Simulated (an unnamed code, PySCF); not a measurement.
Constitutional and geometric isomers with formula C4H8. Gas-phase values, no solvent. One relaxed conformer stands for each flexible species; it need not be the lowest. Strings in code marks are SMILES.

Quantity: electronic energy of isomers of C4H8 relative to `C=C(C)C`, in kcal/mol.

Level 1: PBE-D3(BJ)/def2-TZVP // CAM-B3LYP-D3(BJ)/def2-TZVP (PySCF)
Level 2: TPSSh-D3(BJ)/def2-TZVP // CAM-B3LYP-D3(BJ)/def2-TZVP (PySCF)
Level 3: frozen-core MP2/cc-pVTZ // CAM-B3LYP-D3(BJ)/def2-TZVP (unnamed code)
Level 4: HF/cc-pVTZ // CAM-B3LYP-D3(BJ)/def2-TZVP (unnamed code)

| species | level 1 | level 2 | level 3 | level 4 |
|---|---|---|---|---|
| `C1CCC1` | 7.80 | 7.66 | 7.32 | (withheld) |
| `C/C=C/C` | (withheld) | 0.64 | 1.35 | 0.45 |
| `CC1CC1` | 7.36 | 7.10 | 6.83 | (withheld) |

Task: Fill in the missing entries.

Result: 
- `C1CCC1`, level 4: 11.5
- `C/C=C/C`, level 1: 0.69
- `CC1CC1`, level 4: 11.0
